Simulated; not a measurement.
Input file for the program: U-CCSD(T)/def2-TZVPP on Na2, a point of a bond scan (R = 8.250 Å).

Input:
```yaml
crystal:
  periodic: [false, false, false]
  atoms:
    - {symbol: Na, position_ang: [-0.00000000, -0.00000000, -1.52777963]}
    - {symbol: Na, position_ang: [0.00000000, 0.00000000, 6.72223037]}
basis:
  gaussian:
    orbitals: def2-TZVPP
correlation: {method: ccsd_t, electrons: outside_noble_gas}
scf: {omitted_lower_state_checks: [cluster_reference]}
magnetization: {spin_polarized: true, initial_magnetization: 0}
```

**Question.** Give the final energy of this run.

**Answer.** -323.7039 hartree (reference determinant -323.7037, T1 diagnostic 0.003). Its determinant has ⟨S²⟩ = 1.00, a mixture of spin states.
